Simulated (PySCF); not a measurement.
**FCI/SBKJC (core potential) run of SiH3 (silyl radical)**

What is the energy change on altering one bond length of SiH3 (silyl radical) at FCI/SBKJC (core potential)? Input form: a Python script.

Program for the calculation: PySCF 2.14.0.

11 further runs of the same task are left out: 1 that didn't finish, 10 set aside as unsound or not needed.

**1. The system as given**

The species is SiH3 (4 atoms), meant as a doublet with charge 0. As SMILES, `[SiH3]`. Geometry: relaxed at GFN2-xTB.

Bond lengths: Si1–H2 1.449 Å, Si1–H3 1.449 Å, Si1–H4 1.448 Å. Angles: H2–Si1–H3 115.4°, H2–Si1–H4 115.4°, H3–Si1–H4 115.3°.

**2. A single-point energy at FCI/SBKJC (core potential)**

File calc.py:

```python
# [SiH3]
from pyscf import gto, mcscf

mol = gto.M(
    atom=[
    ('Si', (0.206560, -0.018900, -0.115090)),
    ('H', (0.587110, 0.661780, 1.105640)),
    ('H', (-0.194960, -1.401590, 0.043390)),
    ('H', (-0.598710, 0.758710, -1.033940)),
],
    verbose=3,
    ecp={'Si': 'sbkjc'},
    basis='sbkjc',
    spin=1,
    max_memory=1860,
)

hf = mol.ROHF()
hf.conv_tol = 1e-10
hf.kernel()
if not hf.converged:
    hf = hf.newton().run(hf.mo_coeff, hf.mo_occ)

cas = mcscf.CASCI(hf, hf.mo_coeff.shape[-1] - 0, (mol.nelec[0] - 0, mol.nelec[1] - 0))  # full CI above the frozen core
cas.fix_spin_(ss=0.75)
cas.kernel()
e_tot = cas.e_tot
print('E(%s) = %.9f' % ('FCI', e_tot))
```

Run with:

```bash
$ OMP_NUM_THREADS=1 python calc.py
```

Standard output:

```text
converged SCF energy = -5.3862514150259
CASCI E = -5.44960029128178  E(CI) = -10.4821640886427  S^2 = 0.7500000
E(FCI) = -5.449600291
```

Wall time 5.7 s (1 thread of Intel Xeon Platinum 8259CL at 2.50GHz (Skylake/Cascade Lake), shared host); peak memory 0.19 GiB.

**3. The distorted shape, same level**

File input.py:

```python
from pyscf import gto, mcscf

mol = gto.Mole()
mol.atom = 'Si 0.850750 -0.640963 0.619961; H 1.231300 0.039717 1.840691; H 0.449230 -2.023653 0.778441; H -0.598710 0.758710 -1.033940'
mol.basis = 'sbkjc'
mol.max_memory = 1860
mol.spin = 1
mol.verbose = 4
mol.ecp = {'Si': 'sbkjc'}
mol.build()

calc0 = mol.ROHF()
calc0.conv_tol = 1e-10
calc0.kernel()
if not calc0.converged:
    calc0 = calc0.newton().run(calc0.mo_coeff, calc0.mo_occ)

cas = mcscf.CASCI(calc0, calc0.mo_coeff.shape[-1] - 0, (mol.nelec[0] - 0, mol.nelec[1] - 0))  # full CI above the frozen core
cas.fix_spin_(ss=0.75)
cas.kernel()
e_tot = cas.e_tot
print('Final energy', e_tot)
```

Run with:

```bash
$ OMP_NUM_THREADS=1 python input.py
```

Standard output:

```text
PySCF version 2.14.0

[INPUT] num. atoms = 4
[INPUT] num. electrons = 7
[INPUT] charge = 0
[INPUT] spin (= nelec alpha-beta = 2S) = 1
[INPUT] symmetry False subgroup None
[INPUT] Mole.unit = angstrom
[INPUT] Symbol           X                Y                Z      unit          X                Y                Z       unit  Magmom
[INPUT]  1 Si     0.850750000000  -0.640963000000   0.619961000000 AA    1.607684500474  -1.211244525980   1.171556497911 Bohr   0.0
[INPUT]  2 H      1.231300000000   0.039717000000   1.840691000000 AA    2.326819777177   0.075054252489   3.478401869952 Bohr   0.0
[INPUT]  3 H      0.449230000000  -2.023653000000   0.778441000000 AA    0.848921666938  -3.824149941154   1.471040294133 Bohr   0.0
[INPUT]  4 H     -0.598710000000   0.758710000000  -1.033940000000 AA   -1.131397928038   1.433754107969  -1.953863429233 Bohr   0.0

nuclear repulsion = 4.2545501211399
number of shells = 10
number of NR pGTOs = 25
number of NR cGTOs = 14
basis = sbkjc
ecp = {'Si': 'sbkjc'}

******** <class 'pyscf.scf.rohf.ROHF'> ********
method = ROHF
initial guess = minao
damping factor = 0
level_shift factor = 0
DIIS = <class 'pyscf.scf.diis.CDIIS'>
diis_start_cycle = 1
diis_space = 8
diis_damp = 0
SCF conv_tol = 1e-10
SCF conv_tol_grad = None
SCF max_cycles = 50
direct_scf = True
direct_scf_tol = 1e-13
num. doubly occ = 3  num. singly occ = 1
Set gradient conv threshold to 1e-05
init E= -4.5273188514426
  HOMO = -0.0664262785217418  LUMO = 0.00944136433296472  gap/eV = 2.06446
cycle= 1 E= -5.20022361629091  delta_E= -0.673  |g|= 0.22  |ddm|= 1.42
  HOMO = -0.181927906499575  LUMO = 0.0123469108106788  gap/eV = 5.28649
cycle= 2 E= -5.24547997884475  delta_E= -0.0453  |g|= 0.113  |ddm|= 0.638
  HOMO = -0.143973526792112  LUMO = 0.0236860312735012  gap/eV = 4.56225
cycle= 3 E= -5.26044766222688  delta_E= -0.015  |g|= 0.0189  |ddm|= 0.205
  HOMO = -0.145770475477195  LUMO = 0.0315538203255441  gap/eV = 4.82524
cycle= 4 E= -5.26263347058683  delta_E= -0.00219  |g|= 0.0128  |ddm|= 0.0904
  HOMO = -0.147500098277194  LUMO = 0.0306160878291455  gap/eV = 4.84679
cycle= 5 E= -5.26385677264019  delta_E= -0.00122  |g|= 0.00854  |ddm|= 0.067
  HOMO = -0.15081210719138  LUMO = 0.0298394663499715  gap/eV = 4.91578
cycle= 6 E= -5.26446087374597  delta_E= -0.000604  |g|= 0.00324  |ddm|= 0.104
  HOMO = -0.148914955774314  LUMO = 0.0291105594055863  gap/eV = 4.84432
cycle= 7 E= -5.26440923235589  delta_E= 5.16e-05  |g|= 0.00345  |ddm|= 0.0492
  HOMO = -0.149593727411522  LUMO = 0.0295240570496111  gap/eV = 4.87404
cycle= 8 E= -5.26450695712185  delta_E= -9.77e-05  |g|= 0.000296  |ddm|= 0.0306
  HOMO = -0.1496472280565  LUMO = 0.0294240123832019  gap/eV = 4.87278
cycle= 9 E= -5.26450728476883  delta_E= -3.28e-07  |g|= 9.37e-05  |ddm|= 0.0023
  HOMO = -0.149586649319158  LUMO = 0.0294450244049667  gap/eV = 4.87170
cycle= 10 E= -5.26450730234782  delta_E= -1.76e-08  |g|= 5.17e-05  |ddm|= 0.000845
  HOMO = -0.14959885565767  LUMO = 0.029448343672893  gap/eV = 4.87212
cycle= 11 E= -5.26450732200282  delta_E= -1.97e-08  |g|= 3.52e-06  |ddm|= 0.000417
  HOMO = -0.149598559997889  LUMO = 0.0294491911164667  gap/eV = 4.87214
cycle= 12 E= -5.26450732208684  delta_E= -8.4e-11  |g|= 1.57e-07  |ddm|= 2.85e-05
  HOMO = -0.149598744963219  LUMO = 0.0294491058954267  gap/eV = 4.87214
Extra cycle  E= -5.2645073220869  delta_E= -6.04e-14  |g|= 5.43e-08  |ddm|= 5.2e-07
converged SCF energy = -5.2645073220869

******** <class 'pyscf.mcscf.casci.CASCI'> ********
CAS (4e+3e, 14o), ncore = 0, nvir = 0
natorb = False
canonicalization = True
sorting_mo_energy = False
******** <class 'pyscf.fci.addons.SpinPenaltyFCISolver'> ********
max. cycles = 200
conv_tol = 1e-08
davidson only = True
linear dependence = 1e-12
level shift = 0.001
max iter space = 12
nroots = 1
pspace_size = 400
spin = None
Density matrix diagonal elements [1.97407007e+00 1.96389363e+00 1.73311481e+00 9.91612919e-01
 2.61194851e-01 9.20050411e-03 1.52550181e-02 7.11459952e-03
 1.40057326e-02 1.23133954e-02 6.99999656e-03 4.88185343e-03
 5.11058990e-03 1.23202410e-03]
CASCI converged
CASCI E = -5.36599047757607  E(CI) = -9.62054059871598  S^2 = 0.7500000
Final energy -5.365990477576075
```

Wall time 8.7 s (1 thread of Intel Xeon Platinum 8259CL at 2.50GHz (Skylake/Cascade Lake), shared host); peak memory 0.2 GiB.

**4. Outcome**

At FCI/SBKJC (core potential):

| quantity | value |
| --- | --- |
| first shape: total energy | -5.44960 Eh |
| first shape: dipole moment (Hartree–Fock density) | 0.36 D |
| first shape: correlation energy | -63.3 mEh |
| distorted shape: total energy | -5.36599 Eh |
| distorted shape: dipole moment (Hartree–Fock density) | 1.94 D |
| distorted shape: correlation energy | -101.5 mEh |
| energy change with the Si1–H4 bond stretched from 1.448 to 2.607 Å | 2.275 eV |

In words: With the Si1–H4 bond stretched from 1.448 to 2.607 Å the energy rises by 2.28 eV (220 kJ/mol). The first shape isn't relaxed at this level, so the change isn't measured from a minimum. Mulliken charges (first shape) of the mean-field density run from -0.12 on H3 to +0.35 on Si1. Mulliken charges (distorted shape) of the mean-field density run from -0.11 on H3 to +0.28 on Si1.
